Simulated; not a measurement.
**fcc Pt: surface energy of the (211) face by level of theory**

No measured value is used here.

**Question.** Put these levels in order of the surface energy of the (211) face that they give for fcc Pt, smallest first: PBE, PBEsol, r²SCAN.

**Answer.** PBE (1.69 J/m²), r²SCAN (1.88 J/m²), PBEsol (2.09 J/m²)

Density-functional levels without +SOC have no spin–orbit coupling. Computed faces are unreconstructed. Each level is taken at its own relaxed cell. The program's density-functional and Hartree–Fock values are scalar-relativistic unless marked +SOC, with PAW data made under PBE.
